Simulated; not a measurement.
C4H6, SMILES `C=C[C]C` (excited singlet) (charge 0, multiplicity 1). This singlet is an excited state, 0.34 eV above the relaxed triplet at the level frozen-core SC-NEVPT2@CASSCF(2e,2o)/cc-pVTZ.

Cartesian coordinates (Å):
```xyz
10

C     -1.4888     0.2527    -0.3909
C     -0.7278     0.4677     0.7127
C      0.4154    -0.3229     0.9476
C      1.4138    -0.4269    -0.1186
H     -2.5283     0.5536    -0.4243
H     -1.1351    -0.3643    -1.2066
H     -1.1479     1.0347     1.5400
H      1.9256    -1.3898    -0.1439
H      1.0967    -0.1061    -1.1245
H      2.1763     0.3014     0.2085
```
Charge 0, spin multiplicity 1.

The restricted HF start is unstable towards unrestricted orbitals.

**Question.** Give the natural occupations of the active orbitals, the CASSCF energy and the corrected energy for the program with frozen-core SC-NEVPT2@CASSCF(6e,6o)/cc-pVTZ // B3LYP-D3(BJ)/def2-TZVP.

**Answer.** 
The natural occupations is 1.98, 1.94, 1.88, 0.12, 0.05, 0.02, the CASSCF energy is -154.9465 Ha and the corrected energy is -155.5018 Ha.
